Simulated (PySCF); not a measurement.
PySCF input file for methylamine cation (CH5N), SMILES CN (connectivity only; charge and spin as stated), charge +1, multiplicity 2, PBE/def2-TZVPD. Geometry: B3LYP-D3(BJ)/def2-TZVP. The spin state was assumed, not searched.

```python
import numpy as np
from pyscf import gto, scf, dft, lo
from pyscf.data import radii
from pyscf.prop.polarizability import uks as pol

mol = gto.M(
    atom='''
    C    -0.70262447    0.01597980   -0.00000000
    N     0.70789193    0.00824520   -0.00000000
    H    -1.09053206    0.46600047    0.91452186
    H    -1.09053206    0.46600046   -0.91452186
    H    -1.04460776   -1.04575891    0.00000001
    H     1.24308761   -0.01991862    0.86852352
    H     1.24308761   -0.01991862   -0.86852352
    ''',
    basis='def2-TZVPD',
    charge=1,
    spin=1,
    max_memory=1600,
    verbose=4,
)
mf = dft.UKS(mol, xc='pbe').density_fit(auxbasis='def2-universal-jkfit')
mf.grids.level = 3
mf.conv_tol = 1e-10
mf.max_cycle = 100
mf.kernel()
fine, coarse = mf.grids, dft.Grids(mol).set(level=1).build(with_non0tab=True)
for _ in range(3):  # follow internal instabilities
    mf.grids = coarse
    mo, _, stable, _ = mf.stability(return_status=True, nroots=4)
    mf.grids = fine
    if stable:
        break
    mf.kernel(mf.make_rdm1(mo, mf.mo_occ))
mf.analyze()

# [left out here: the lines that compute and print the populations, bond orders and multipoles]
```

Output:

```
PySCF version 2.14.0

[INPUT] verbose = 4
[INPUT] num. atoms = 7
[INPUT] num. electrons = 17
[INPUT] charge = 1
[INPUT] spin (= nelec alpha-beta = 2S) = 1
[INPUT] symmetry False subgroup None
[INPUT] Mole.unit = angstrom
[INPUT] Symbol           X                Y                Z      unit          X                Y                Z       unit  Magmom
[INPUT]  1 C     -0.702624470000   0.015979800000   0.000000000000 AA   -1.327767816718   0.030197445525   0.000000000000 Bohr   0.0
[INPUT]  2 N      0.707891930000   0.008245200000   0.000000000000 AA    1.337721873490   0.015581169842   0.000000000000 Bohr   0.0
[INPUT]  3 H     -1.090532060000   0.466000470000   0.914521860000 AA   -2.060806923458   0.880613262219   1.728195850328 Bohr   0.0
[INPUT]  4 H     -1.090532060000   0.466000460000  -0.914521860000 AA   -2.060806923458   0.880613243321  -1.728195850328 Bohr   0.0
[INPUT]  5 H     -1.044607760000  -1.045758910000   0.000000010000 AA   -1.974022573995  -1.976197932224   0.000000018897 Bohr   0.0
[INPUT]  6 H      1.243087610000  -0.019918620000   0.868523520000 AA    2.349095131740  -0.037640736579   1.641271585543 Bohr   0.0
[INPUT]  7 H      1.243087610000  -0.019918620000  -0.868523520000 AA    2.349095131740  -0.037640736579  -1.641271585543 Bohr   0.0

nuclear repulsion = 42.4482342653821
number of shells = 51
number of NR pGTOs = 159
number of NR cGTOs = 119
basis = def2-TZVPD
ecp = {}


[settings echo left out]
init E= -95.7229714111117
  alpha nocc = 9  HOMO = -0.259261222512823  LUMO = -0.0280507869065791
  beta  nocc = 8  HOMO = -0.407160192219482  LUMO = -0.259261222512823

WARN: HOMO -0.259261222512823 >= LUMO -0.259261222512823

cycle= 1 E= -95.4232329318459  delta_E=  0.3  |g|= 0.187  |ddm|= 1.24
  alpha nocc = 9  HOMO = -0.538892522152938  LUMO = -0.234833546415011
  beta  nocc = 8  HOMO = -0.578206012948439  LUMO = -0.489123158901076
  HOMO = -0.538892522153  LUMO = -0.489123158901  gap/eV = 1.35429
cycle= 2 E= -95.3720637890335  delta_E= 0.0512  |g|= 0.372  |ddm|= 0.353
  alpha nocc = 9  HOMO = -0.52855968443367  LUMO = -0.218391283662566
  beta  nocc = 8  HOMO = -0.605934028024027  LUMO = -0.461810970784914
  HOMO = -0.528559684434  LUMO = -0.461810970785  gap/eV = 1.81633
cycle= 3 E= -95.4402739470766  delta_E= -0.0682  |g|= 0.0504  |ddm|= 0.224
  alpha nocc = 9  HOMO = -0.536974587175873  LUMO = -0.219188308017596
  beta  nocc = 8  HOMO = -0.611569889975751  LUMO = -0.46599614891452
  HOMO = -0.536974587176  LUMO = -0.465996148915  gap/eV = 1.93142
cycle= 4 E= -95.4411143298416  delta_E= -0.00084  |g|= 0.0223  |ddm|= 0.0422
  alpha nocc = 9  HOMO = -0.532992564121326  LUMO = -0.217578267223185
  beta  nocc = 8  HOMO = -0.605823653732255  LUMO = -0.460054876162424
  HOMO = -0.532992564121  LUMO = -0.460054876162  gap/eV = 1.98474
cycle= 5 E= -95.4413456811082  delta_E= -0.000231  |g|= 0.00625  |ddm|= 0.0175
  alpha nocc = 9  HOMO = -0.534305434732676  LUMO = -0.218191452690267
  beta  nocc = 8  HOMO = -0.605943051190781  LUMO = -0.460798645348742
  HOMO = -0.534305434733  LUMO = -0.460798645349  gap/eV = 2.00022
cycle= 6 E= -95.4413661217484  delta_E= -2.04e-05  |g|= 0.00117  |ddm|= 0.00659
  alpha nocc = 9  HOMO = -0.534482838260974  LUMO = -0.218301138406456
  beta  nocc = 8  HOMO = -0.606095545461695  LUMO = -0.460781038008669
  HOMO = -0.534482838261  LUMO = -0.460781038009  gap/eV = 2.00553
cycle= 7 E= -95.44136691143  delta_E= -7.9e-07  |g|= 0.000316  |ddm|= 0.00165
  alpha nocc = 9  HOMO = -0.53451802657175  LUMO = -0.218308378604959
  beta  nocc = 8  HOMO = -0.606101154173732  LUMO = -0.460789428943997
  HOMO = -0.534518026572  LUMO = -0.460789428944  gap/eV = 2.00626
cycle= 8 E= -95.4413669679834  delta_E= -5.66e-08  |g|= 8.83e-05  |ddm|= 0.000402
  alpha nocc = 9  HOMO = -0.534504311623767  LUMO = -0.21830775215242
  beta  nocc = 8  HOMO = -0.606083964476166  LUMO = -0.460771140003644
  HOMO = -0.534504311624  LUMO = -0.460771140004  gap/eV = 2.00638
cycle= 9 E= -95.4413669734737  delta_E= -5.49e-09  |g|= 1.68e-05  |ddm|= 0.000146
  alpha nocc = 9  HOMO = -0.534505513878205  LUMO = -0.218307799827002
  beta  nocc = 8  HOMO = -0.606084757529469  LUMO = -0.460772491119034
  HOMO = -0.534505513878  LUMO = -0.460772491119  gap/eV = 2.00638
cycle= 10 E= -95.4413669736604  delta_E= -1.87e-10  |g|= 3.31e-06  |ddm|= 2.7e-05
  alpha nocc = 9  HOMO = -0.5345057533012  LUMO = -0.21830822219076
  beta  nocc = 8  HOMO = -0.606085475636061  LUMO = -0.460772722167317
  HOMO = -0.534505753301  LUMO = -0.460772722167  gap/eV = 2.00638
cycle= 11 E= -95.4413669736681  delta_E= -7.67e-12  |g|= 1e-06  |ddm|= 6.03e-06
  alpha nocc = 9  HOMO = -0.534505604269217  LUMO = -0.218308087660837
  beta  nocc = 8  HOMO = -0.60608553532305  LUMO = -0.460772506289768
  HOMO = -0.534505604269  LUMO = -0.46077250629  gap/eV = 2.00638
Extra cycle  E= -95.4413669736673  delta_E= 7.39e-13  |g|= 1.65e-06  |ddm|= 2.1e-06
converged SCF energy = -95.4413669736673  <S^2> = 0.75318595  2S+1 = 2.0031834
[...]
spin_pop of  4 H 2py       0.00034
spin_pop of  4 H 2pz      -0.00002
spin_pop of  4 H 3px       0.00001
spin_pop of  4 H 3py       0.00000
spin_pop of  4 H 3pz       0.00003
spin_pop of  5 H 1s       -0.01971
spin_pop of  5 H 2s       -0.00026
spin_pop of  5 H 3s       -0.00000
spin_pop of  5 H 2px      -0.00001
spin_pop of  5 H 2py       0.00093
spin_pop of  5 H 2pz      -0.00000
spin_pop of  5 H 3px       0.00000
spin_pop of  5 H 3py       0.00020
spin_pop of  5 H 3pz      -0.00005
spin_pop of  6 H 1s       -0.01971
spin_pop of  6 H 2s       -0.00026
spin_pop of  6 H 3s       -0.00000
spin_pop of  6 H 2px      -0.00001
spin_pop of  6 H 2py       0.00093
spin_pop of  6 H 2pz      -0.00000
spin_pop of  6 H 3px       0.00000
spin_pop of  6 H 3py       0.00020
spin_pop of  6 H 3pz      -0.00005
 ** Mulliken Spin Density (per atom)  **
spin density of  0 C =      0.02830
spin density of  1 N =      0.84473
spin density of  2 H =      0.02432
spin density of  3 H =      0.02432
spin density of  4 H =      0.11614
spin density of  5 H =     -0.01890
spin density of  6 H =     -0.01890
 ** Mulliken pop alpha/beta on meta-lowdin orthogonal AOs **
 ** Mulliken pop       alpha | beta **
pop of  0 C 1s        0.99992 | 0.99992
pop of  0 C 2s        0.51477 | 0.52059
pop of  0 C 3s        0.00154 | 0.00145
pop of  0 C 4s        0.00080 | 0.00078
pop of  0 C 5s        0.00013 | 0.00013
pop of  0 C 6s        0.00011 | 0.00011
pop of  0 C 2px       0.41627 | 0.43429
pop of  0 C 2py       0.58197 | 0.52670
pop of  0 C 2pz       0.60154 | 0.60670
pop of  0 C 3px       0.00245 | 0.00249
pop of  0 C 3py       0.00171 | 0.00095
pop of  0 C 3pz       0.00166 | 0.00159
pop of  0 C 4px       0.00048 | 0.00047
pop of  0 C 4py       0.00019 | 0.00016
pop of  0 C 4pz       0.00018 | 0.00020
pop of  0 C 3dxy      0.00099 | 0.00014
pop of  0 C 3dyz      0.00048 | 0.00046
pop of  0 C 3dz^2     0.00095 | 0.00093
pop of  0 C 3dxz      0.00007 | 0.00005
pop of  0 C 3dx2-y2    0.00123 | 0.00123
pop of  0 C 4dxy      0.00002 | 0.00006
pop of  0 C 4dyz      0.00011 | 0.00010
pop of  0 C 4dz^2     0.00011 | 0.00007
pop of  0 C 4dxz      0.00053 | 0.00052
pop of  0 C 4dx2-y2    0.00007 | 0.00004
pop of  0 C 5dxy      0.00009 | 0.00002
pop of  0 C 5dyz      0.00011 | 0.00010
pop of  0 C 5dz^2     0.00014 | 0.00015
pop of  0 C 5dxz      0.00026 | 0.00026
pop of  0 C 5dx2-y2    0.00021 | 0.00021
pop of  0 C 4f-3      0.00006 | 0.00005
pop of  0 C 4f-2      0.00003 | 0.00003
pop of  0 C 4f-1      0.00055 | 0.00051
pop of  0 C 4f+0      0.00001 | 0.00001
pop of  0 C 4f+1      0.00027 | 0.00027
pop of  0 C 4f+2      0.00001 | 0.00001
pop of  0 C 4f+3      0.00036 | 0.00030
pop of  1 N 1s        0.99994 | 0.99995
pop of  1 N 2s        0.65665 | 0.62790
pop of  1 N 3s        0.00131 | 0.00141
pop of  1 N 4s        0.00047 | 0.00047
pop of  1 N 5s        0.00025 | 0.00024
pop of  1 N 6s        0.00021 | 0.00020
pop of  1 N 2px       0.62532 | 0.60842
pop of  1 N 2py       0.98100 | 0.19907
pop of  1 N 2pz       0.66441 | 0.64810
pop of  1 N 3px       0.00146 | 0.00151
pop of  1 N 3py       0.00233 | 0.00003
pop of  1 N 3pz       0.00139 | 0.00148
pop of  1 N 4px       0.00018 | 0.00018
pop of  1 N 4py       0.00007 | 0.00004
pop of  1 N 4pz       0.00054 | 0.00050
pop of  1 N 3dxy      0.00031 | 0.00013
pop of  1 N 3dyz      0.00002 | 0.00002
pop of  1 N 3dz^2     0.00080 | 0.00116
pop of  1 N 3dxz      0.00075 | 0.00066
pop of  1 N 3dx2-y2    0.00063 | 0.00152
pop of  1 N 4dxy      0.00008 | 0.00006
pop of  1 N 4dyz      0.00000 | 0.00000
pop of  1 N 4dz^2     0.00002 | 0.00002
pop of  1 N 4dxz      0.00027 | 0.00030
pop of  1 N 4dx2-y2    0.00012 | 0.00006
pop of  1 N 5dxy      0.00016 | 0.00015
pop of  1 N 5dyz      0.00000 | 0.00000
pop of  1 N 5dz^2     0.00014 | 0.00017
pop of  1 N 5dxz      0.00050 | 0.00051
pop of  1 N 5dx2-y2    0.00004 | 0.00004
pop of  1 N 4f-3      0.00006 | 0.00007
pop of  1 N 4f-2      0.00000 | 0.00000
pop of  1 N 4f-1      0.00002 | 0.00002
pop of  1 N 4f+0      0.00003 | 0.00008
pop of  1 N 4f+1      0.00057 | 0.00054
pop of  1 N 4f+2      0.00015 | 0.00031
pop of  1 N 4f+3      0.00012 | 0.00026
pop of  2 H 1s        0.40462 | 0.38075
pop of  2 H 2s        0.00290 | 0.00273
pop of  2 H 3s        0.00187 | 0.00183
pop of  2 H 2px       0.00042 | 0.00045
pop of  2 H 2py       0.00022 | 0.00021
pop of  2 H 2pz       0.00045 | 0.00036
pop of  2 H 3px       0.00050 | 0.00050
pop of  2 H 3py       0.00046 | 0.00032
pop of  2 H 3pz       0.00025 | 0.00023
pop of  3 H 1s        0.40462 | 0.38075
pop of  3 H 2s        0.00290 | 0.00273
pop of  3 H 3s        0.00187 | 0.00183
pop of  3 H 2px       0.00042 | 0.00045
pop of  3 H 2py       0.00022 | 0.00021
pop of  3 H 2pz       0.00045 | 0.00036
pop of  3 H 3px       0.00050 | 0.00050
pop of  3 H 3py       0.00046 | 0.00032
pop of  3 H 3pz       0.00025 | 0.00023
pop of  4 H 1s        0.43420 | 0.31915
pop of  4 H 2s        0.00311 | 0.00243
pop of  4 H 3s        0.00177 | 0.00162
pop of  4 H 2px       0.00039 | 0.00049
pop of  4 H 2py       0.00071 | 0.00038
pop of  4 H 2pz       0.00011 | 0.00014
pop of  4 H 3px       0.00049 | 0.00048
pop of  4 H 3py       0.00012 | 0.00012
pop of  4 H 3pz       0.00055 | 0.00053
pop of  5 H 1s        0.32355 | 0.34326
pop of  5 H 2s        0.00311 | 0.00337
pop of  5 H 3s        0.00278 | 0.00278
pop of  5 H 2px       0.00034 | 0.00035
pop of  5 H 2py       0.00094 | 0.00001
pop of  5 H 2pz       0.00050 | 0.00050
pop of  5 H 3px       0.00038 | 0.00038
pop of  5 H 3py       0.00029 | 0.00008
pop of  5 H 3pz       0.00036 | 0.00041
pop of  6 H 1s        0.32355 | 0.34326
pop of  6 H 2s        0.00311 | 0.00337
pop of  6 H 3s        0.00278 | 0.00278
pop of  6 H 2px       0.00034 | 0.00035
pop of  6 H 2py       0.00094 | 0.00001
pop of  6 H 2pz       0.00050 | 0.00050
pop of  6 H 3px       0.00038 | 0.00038
pop of  6 H 3py       0.00029 | 0.00008
pop of  6 H 3pz       0.00036 | 0.00041
In total             9.00000 | 8.00000
 [note: PySCF takes these on meta-Lowdin orbitals]
 ** Mulliken atomic charges   ( Nelec_alpha | Nelec_beta ) **
charge of  0C =     -0.23245  (     3.13037      3.10207 )
charge of  1N =     -0.03592  (     3.94033      3.09560 )
charge of  2H =      0.20095  (     0.41169      0.38737 )
charge of  3H =      0.20095  (     0.41169      0.38737 )
charge of  4H =      0.23322  (     0.44146      0.32532 )
charge of  5H =      0.31663  (     0.33223      0.35114 )
charge of  6H =      0.31663  (     0.33223      0.35114 )

WARN: System has nonzero charge 1; the dipole moment is origin-dependent.
Location of origin: [0. 0. 0.]

Dipole moment(X, Y, Z, Debye):  1.17438, -0.26497,  0.00000
Mulliken charges [-0.458   0.041   0.2868  0.2868  0.2976  0.273   0.273 ] spin [ 0.0613  0.8645  0.0176  0.0176  0.1126 -0.0368 -0.0368]
lowdin charges [-0.0206  0.2649  0.13    0.13    0.1669  0.1644  0.1644] spin [0.1534 0.6982 0.0181 0.0181 0.0855 0.0133 0.0133]
meta_lowdin charges [-0.2324 -0.0359  0.2009  0.2009  0.2332  0.3166  0.3166] spin [ 0.0283  0.8447  0.0243  0.0243  0.1161 -0.0189 -0.0189]
bond order C1-N2: Mayer 1.098, Wiberg (Lowdin) 1.796
bond order C1-H3: Mayer 0.887, Wiberg (Lowdin) 0.828
bond order N2-H3: Mayer 0.029, Wiberg (Lowdin) 0.190
bond order C1-H4: Mayer 0.887, Wiberg (Lowdin) 0.828
bond order N2-H4: Mayer 0.029, Wiberg (Lowdin) 0.190
bond order C1-H5: Mayer 0.847, Wiberg (Lowdin) 0.767
bond order N2-H5: Mayer 0.094, Wiberg (Lowdin) 0.219
bond order C1-H6: Mayer -0.003, Wiberg (Lowdin) 0.160
bond order N2-H6: Mayer 0.921, Wiberg (Lowdin) 0.932
bond order C1-H7: Mayer -0.003, Wiberg (Lowdin) 0.160
bond order N2-H7: Mayer 0.921, Wiberg (Lowdin) 0.932
dipole / D [ 1.1744 -0.265   0.    ] traceless quadrupole (Buckingham) / D A [[ 4.5957  0.2082 -0.    ]
 [ 0.2082 -4.4409 -0.    ]
 [-0.     -0.     -0.1547]]
ESP charges [-0.2091 -0.1539  0.2089  0.2089  0.2246  0.3603  0.3603]
Isotropic polarizability 20.700771715
Polarizability anisotropy 8.94432268261
```

The run converged.

Cost: very roughly 80 core-seconds.
